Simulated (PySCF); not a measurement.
Electrostatic solvation of a mixed set.

Computed with PySCF at CAM-B3LYP/def2-SVPD, non-relativistic, each on one gas-phase PBE0-D3(BJ)/def2-SVP geometry that isn't relaxed in the solvent. The solvent is an IEF-PCM continuum (van der Waals radii × 1.2). The model holds no explicit solvent molecules, cavitation or dispersion.

Question: Order them by E(solvent) − E(gas) in chloroform (ε = 4.711), most negative first (kJ/mol).
A. isoxazole (`C1=CON=C1`)
B. `[CH2:1]=[CH:2][C@H:3]([CH2:4][CH3:5])[C:6]([F:7])([F:8])[F:9]` with C1–C2–C3–C4 -114°, C2–C3–C4–C5 64°
C. benzo[c]thiophene, `c1ccc2cscc2c1`
D. `Nc1cccc(F)c1`

Answer: D (-19.2), A (-16.8), C (-10.8), B (-9.7).

| SMILES | charge | ΔE (kJ/mol) | polarisation term (kJ/mol) | HOMO shift (eV) | dipole gas (D) | dipole solvent (D) | atoms | lowest singlet, gas (eV) | lowest singlet, solvent (eV) |
| --- | --- | --- | --- | --- | --- | --- | --- | --- | --- |
| Nc1cccc(F)c1 | 0 | -19.2 | -21.5 | +0.07 | 2.82 | 3.48 | 14 | 4.96 | 4.90 |
| c1cnoc1 | 0 | -16.8 | -19.7 | +0.04 | 3.08 | 3.80 | 8 | 6.58 | 6.52 |
| c1ccc2cscc2c1 | 0 | -10.8 | -11.8 | +0.01 | 0.11 | 0.09 | 15 | 3.89 | 3.82 |
| C=C[C@H](CC)C(F)(F)F | 0 | -9.7 | -10.6 | +0.17 | 2.48 | 2.84 | 18 | 7.46 | 7.29 |

The polarisation term is half the interaction of the solute with the induced surface charges. Singlets are vertical TDDFT energies (frozen core, non-equilibrium response), the lowest in each medium.

Time and hardware: 8 timed runs behind this (TDDFT CAM-B3LYP/def2-SVPD; inputs of 8 to 18 atoms) took 18 s to 3.8 min of wall time each (median 56 s), on one thread (processor not recorded).
